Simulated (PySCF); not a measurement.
HN, triplet, geometry from GFN2-xTB. Base run: CAMB3LYP/def2-TZVP (PySCF).

Here is a job for PySCF.
```python
from pyscf import gto, scf, dft

mol = gto.Mole()
mol.atom = '''
    N    -0.00000000   -0.00000000   -0.12795737
    H     0.00000000    0.00000000    0.89570158
'''
mol.basis = 'def2-tzvp'
mol.spin = 2
mol.verbose = 4
mol.build()

mf = dft.UKS(mol)
mf.xc = 'camb3lyp'
mf.kernel()
mf.analyze()
```

Variants of this job, named by their change:

```csv
change,ΔE vs base (kcal/mol),<S^2>,SCF cycles,dipole (D)
base,0.000,2.005,9,1.64
charge = -1; multiplicity = 2,3.10,0.753,9,-
reference = restricted open-shell,1.75,2.000,7,1.64
charge = 0; multiplicity = 7; reference = restricted open-shell,802.2,12.000,10,0.23
charge = 0; multiplicity = 1,51.30,0.000,7,1.68
charge = 0; multiplicity = 5; reference = restricted open-shell,[?],6.000,9,3.84
charge = 0; multiplicity = 7,802.2,12.000,10,0.23
charge = -1; multiplicity = 2; reference = restricted open-shell,4.07,0.750,8,-
charge = 1; multiplicity = 2,316.8,0.752,9,-
charge = 1; multiplicity = 4,321.0,3.752,9,-
charge = 0; multiplicity = 5,[?],[?],9,3.84
charge = 2; multiplicity = 3,953.7,2.001,8,-
```

Question: Some entries are withheld; supply them.

Answer: 
- charge = 0; multiplicity = 5; reference = restricted open-shell, ΔE vs base (kcal/mol): 216.9
- charge = 0; multiplicity = 5, ΔE vs base (kcal/mol): 216.0
- charge = 0; multiplicity = 5, <S^2>: 6.002

Open shells are given as the SCF converged; they aren't shown to be the lowest states, and a large step between rows can be another state.

All states are at the same geometry, so the differences are vertical. The singlet row is a single closed-shell determinant, which does not properly describe the lowest singlet of NH (¹Δ) and overstates the singlet–triplet gap. Another spin state of an ion may lie lower. Anions depend strongly on diffuse functions, and one that lies above the neutral species isn't bound at this level. A row whose <S^2> is well above S(S+1) is a mixture of spin states.
